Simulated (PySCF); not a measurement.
**C2H2S (ethynethiol) at CCSD(T)/def2-SVPD**

What is the vertical electron affinity of C2H2S (ethynethiol) at CCSD(T)/def2-SVPD? Input form: a Python script.

Program for the calculation: PySCF 2.14.0.

2 further runs of the same task are left out: 2 set aside as unsound or not needed. Runs told in other sessions of the task aren't counted.

## Step 1: Starting point

The species is C2H2S (5 atoms), meant as a singlet with charge 0. As SMILES, `C#CS`. The coordinates come from a PBE0-D4/def2-TZVP relaxation.

Bond lengths: C1–C2 1.204 Å, C2–S3 1.679 Å, C1–H4 1.064 Å, S3–H5 1.346 Å. Angles: C1–C2–S3 175.2°, C2–C1–H4 179.3°, C2–S3–H5 96.7°.

## Step 2: A single-point energy at CCSD(T)/def2-SVPD

calc.py

```python
from pyscf import gto, cc

mol = gto.Mole()
mol.atom = '''
C     -2.261624    -0.646286     0.003590
C      0.001323    -0.422732     0.049322
S      3.172661    -0.373410     0.157603
H     -4.264734    -0.819007    -0.041196
H      3.446671     2.122351    -0.247554
'''
mol.charge = 0
mol.verbose = 3
mol.basis = 'def2-svpd'
mol.unit = 'bohr'
mol.max_memory = 1860
mol.build()

mf = mol.RHF()
mf.conv_tol = 1e-10
mf.kernel()
if not mf.converged:
    mf = mf.newton().run(mf.mo_coeff, mf.mo_occ)

mycc = cc.CCSD(mf, frozen=7)
mycc.kernel()
e_t = mycc.ccsd_t()
etot = mycc.e_tot + e_t
print('Final energy', etot)
```

Run with:

```sh
$ OMP_NUM_THREADS=1 python calc.py
```

Output:

```text
converged SCF energy = -474.173027690259
E(CCSD) = -474.6006041054596  E_corr = -0.4275764152006701
CCSD(T) correction = -0.0189668230807938
Final energy -474.61957092854044
```

Wall time 13 s (1 thread of Arm Neoverse V2, shared host); peak memory 0.35 GiB.

## Step 3: The doublet anion, same level

job.py

```python
from pyscf import gto, cc

system = gto.Mole()
system.atom = '''
C     -2.261624    -0.646286     0.003590
C      0.001323    -0.422732     0.049322
S      3.172661    -0.373410     0.157603
H     -4.264734    -0.819007    -0.041196
H      3.446671     2.122351    -0.247554
'''
system.unit = 'bohr'
system.max_memory = 1860
system.verbose = 3
system.basis = 'def2-svpd'
system.charge = -1
system.spin = 1
system.build()

calc0 = system.UHF()
calc0.conv_tol = 1e-10
calc0.kernel()
if not calc0.converged:
    calc0 = calc0.newton().run(calc0.mo_coeff, calc0.mo_occ)

mycc = cc.CCSD(calc0, frozen=7)
mycc.kernel()
e_t = mycc.ccsd_t()
energy = mycc.e_tot + e_t
print('Final energy', energy)
```

Run with:

```sh
$ OMP_NUM_THREADS=1 python job.py
```

Output:

```text
converged SCF energy = -474.101646053797  <S^2> = 0.75213584  2S+1 = 2.0021347
E(UCCSD) = -474.5443382126066  E_corr = -0.4426921588101201
UCCSD(T) correction = -0.0210965446540304
Final energy -474.5654347572607
```

Wall time 1.7 min (1 thread of Arm Neoverse V2, shared host); peak memory 1.5 GiB.

## Step 4: What came out

Level: CCSD(T)/def2-SVPD, 7 core orbitals frozen.

```
                                                                 quantity          value
                                              singlet C2H2S: total energy  -474.61957 Eh
                      singlet C2H2S: dipole moment (Hartree–Fock density)         0.93 D
                       singlet C2H2S: HOMO energy (Hartree–Fock orbitals)       -9.58 eV
                       singlet C2H2S: LUMO energy (Hartree–Fock orbitals)        2.11 eV
                     singlet C2H2S: HOMO–LUMO gap (Hartree–Fock orbitals)       11.69 eV
               singlet C2H2S: correlation energy (7 core orbitals frozen)     -446.5 mEh
                                            singlet C2H2S: (T) correction     -18.97 mEh
                                             singlet C2H2S: T1 diagnostic          0.013
                                              doublet anion: total energy  -474.56543 Eh
doublet anion: HOMO energy (Hartree–Fock orbitals) (highest over α and β)        1.72 eV
 doublet anion: LUMO energy (Hartree–Fock orbitals) (lowest over α and β)        5.50 eV
               doublet anion: correlation energy (7 core orbitals frozen)     -463.8 mEh
                                            doublet anion: (T) correction     -21.10 mEh
                         doublet anion: ⟨S²⟩ of the reference determinant          0.752
                                             doublet anion: T1 diagnostic          0.047
                        vertical electron affinity (to the doublet anion)      -1.473 eV
```

In words: The anion lies 1.47 eV (142 kJ/mol) above the neutral: the electron isn't bound at this level, and such a value depends on the basis. Mulliken charges (singlet C2H2S) of the mean-field density run from -0.69 on C1 to +0.85 on C2; in a basis this large or diffuse they mean little. The triples (singlet C2H2S) make up 4.2 % of the correlation energy. The T1 diagnostic (doublet anion) of 0.047 is above the customary mark for such species, so a single reference may not serve. The triples (doublet anion) make up 4.5 % of the correlation energy. The HOMO (doublet anion) lies at positive energy, 1.72 eV: the electron is unbound at this level or held by a compact basis; values depend on the basis.
